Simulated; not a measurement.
PBE against CCSD(T) for OS. Each level is taken at its own relaxed geometries (where no basis is named, def2-TZVP; correlated levels with the program's default frozen cores; DFT functionals carry a dispersion term only where D3 is named; B3LYP without a tag has the VWN-RPA local term).

The structure compared is the lowest at CCSD(T) among those that both levels reach and that pass the checks made (modes over 15 cm⁻¹, clear bonding, no singlet with degenerate open orbitals and, where defined, T1 under 0.022 for singlets or 0.03 for open shells and <S²> within 0.1 of the pure value). Its geometry at PBE:

```xyz
2

S      0.7527    -0.0027    -0.0069
O     -0.7527     0.0027     0.0069
```
Charge 0, spin multiplicity 3.

| quantity | B3LYP/6-31G* | PBE | r2SCAN | B3LYP (VWN5) | PBE0 | CAM-B3LYP | MP2 | CCSD(T) |
|---|---|---|---|---|---|---|---|---|
| mean S–O bond of the triplet (Å) | 1.518 | 1.505 | 1.490 | 1.490 | 1.480 | 1.477 | 1.492 | (withheld) |
| highest mode of the triplet (cm⁻¹) | 1120 | 1110 | 1158 | 1156 | 1202 | 1209 | 1146 | (withheld) |

Estimate the withheld CCSD(T) values from the levels shown.


- mean S–O bond of the triplet (Å), CCSD(T): 1.492
- highest mode of the triplet (cm⁻¹), CCSD(T): 1149

PBE − CCSD(T): mean S–O bond of the triplet (Å) +0.013; highest mode of the triplet (cm⁻¹) -39.

Open shells are unrestricted. CCSD(T) started from a stationary point reached with r2SCANh/def2-TZVP; MP2 started from a stationary point reached with r2SCANh/def2-TZVP. Multiplicity 1 is left out (one determinant for a degenerate state at CCSD(T)). Multiplicity 5 is left out (borderline bonding at CCSD(T)). The multiplicity alone is fixed; the levels may sit in different spatial states. 

CCSD(T) is a level with limits of its own, so these are differences from it and not errors. Differences are taken before rounding.
Like structures have the same bonds, angles within 12° and torsions within 30°; open shells and d-metal species must also agree within 0.045 Å and 12 % in the top mode, and such a diatomic may not be both longer by over 0.015 Å and stiffer by over 3 % at one level, to screen out the grossest mismatches of electronic state.
Bonds are judged by distance (1.2 times the sum of covalent radii, 1.32 for bridging hydrogen, 1.5 where pieces are held stiffly; atoms across a flat four-ring of two O, N, S or halogen bridges, and doubly bridged s-block atoms, are not joined).
